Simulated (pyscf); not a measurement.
HO–Al(OH)–OH + hydrogen fluoride (HF) -> HO–Al(OH)–OH + hydrogen fluoride (HF) (four-centre exchange; singlet surface; H–O, F–H broken, H–O, F–H formed). Structures and frequencies: ωB97X-D3(BJ)/def2-SVP in PySCF. Energies in kcal/mol from the separated reactants.

```csv
level,barrier,reaction energy
ωB97X-D3(BJ)/def2-TZVP,…,0.0
PBE/def2-TZVP,24.5,0.0
r²SCAN/def2-TZVP,…,0.0
B3LYP-D3(BJ)/def2-TZVP,29.9,0.0
M06-2X/def2-TZVP,31.5,0.0
ωB97M-D3(BJ)/def2-TZVP,31.5,0.0
```

Task: Some entries are withheld; supply them.

Result: 
- ωB97X-D3(BJ)/def2-TZVP, barrier: 32.0
- r²SCAN/def2-TZVP, barrier: 27.5

The functionals in the table span 7.5 kcal/mol in this barrier, from PBE to ωB97X-D3(BJ)/def2-TZVP. On the reactant side the descent ends in a bound adduct, 8.2 kcal/mol under the separated species and 40.2 kcal/mol under the saddle at ωB97X-D3(BJ)/def2-TZVP. On the product side the descent ends in a bound adduct, 11.8 kcal/mol under the separated species and 43.8 kcal/mol under the saddle at ωB97X-D3(BJ)/def2-TZVP. One saddle was located; it need not be the lowest between these sides.
